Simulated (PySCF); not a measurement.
Gas-phase reaction: 2 (CH3)3Si + 2 CH3COOH ⇌ H2CSiH2 + 3 C3H6 (propylene) + Si(OH)4

Computed with PySCF and rigid-rotor harmonic-oscillator thermochemistry at 1 bar. † marks an energy on the PBE0/def2-TZVP geometry and frequencies; other levels use their own. 6-31G* has spherical d functions here. Open shells (unrestricted): (CH3)3Si (multiplicity 2); the rest are closed-shell singlets. B3LYP is the form with VWN-RPA correlation. (CH3)3Si, H2CSiH2: computed as isolated molecules; such fragments, hydroxides, amides, oligomers or adducts are transient or little studied in the gas. The harmonic model lacks anharmonicity and excited electronic states, which grow with temperature; levels with a mode under 35 cm⁻¹ are left out. Internal rotation in (CH3)3Si, CH3COOH, C3H6 (propylene), Si(OH)4 is treated as a harmonic vibration of one conformer, which makes the entropy rough.

ΔH° and ΔS° at 298 K: B3LYP/6-31G* -139 kJ, 114 J/K; BLYP/def2-TZVP† -247 kJ, 117 J/K; M06-2X/def2-TZVP† -248 kJ, 117 J/K.

Question: With the heat capacities included, give log10 K (1 bar) at 500, 600, 800, 1200, 2500 K from B3LYP/6-31G*, BLYP/def2-TZVP†, M06-2X/def2-TZVP†.

Answer: 
```json
[
 {"T (K)": "500", "B3LYP/6-31G*": "20.4", "BLYP/def2-TZVP†": "31.9", "M06-2X/def2-TZVP†": "32.0"},
 {"T (K)": "600", "B3LYP/6-31G*": "18.0", "BLYP/def2-TZVP†": "27.6", "M06-2X/def2-TZVP†": "27.7"},
 {"T (K)": "800", "B3LYP/6-31G*": "15.0", "BLYP/def2-TZVP†": "22.2", "M06-2X/def2-TZVP†": "22.2"},
 {"T (K)": "1200", "B3LYP/6-31G*": "11.9", "BLYP/def2-TZVP†": "16.7", "M06-2X/def2-TZVP†": "16.8"},
 {"T (K)": "2500", "B3LYP/6-31G*": "8.5", "BLYP/def2-TZVP†": "10.8", "M06-2X/def2-TZVP†": "10.8"}
]
```
